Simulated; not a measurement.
**C axis length of Se (model structure, started from the dhcp type, P6₃/mmc, No. 194, 4 atoms in the cell) at several levels of theory**

No measured value is used here.

| level (code) | value (Å) |
|---|---|
| PBE | 7.358 |
| PBEsol | 7.321 |
| PBE-D3(BJ) | 7.347 |

The program's density-functional and Hartree–Fock values are scalar-relativistic unless marked +SOC, with PAW data made under PBE.

A model structure was made by putting elements into a prototype or built by hand; it is no filed structure, need not be a known phase, and can be a saddle point held by its symmetry.

The program is a first-principles code.
